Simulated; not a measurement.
## HfO₂ (P2₁/c, No. 14): high-frequency dielectric constant by level of theory

No measured value is used here.

| level (code) | value | cell (Å³/atom) |
|---|---|---|
| LDA | 4.98 | 11.12 |
| PBE | ? | 11.83 |
| PBEsol | 4.95 | 11.42 |
| r²SCAN | 4.54 | 11.53 |

### Question
Complete the blanks.

### Answer

- PBE, value: 4.85

For crystals that are not cubic the mean over three axes is given.  Density-functional levels without +SOC have no spin–orbit coupling. LDA, PBE, PBEsol, r²SCAN: the relaxation kept the start's symmetry, and the relaxed cells have no imaginary phonons at Γ. Each level is taken at its own relaxed cell. Cutoffs differ between the levels. The program's density-functional and Hartree–Fock values are scalar-relativistic unless marked +SOC, with PAW data made under PBE.
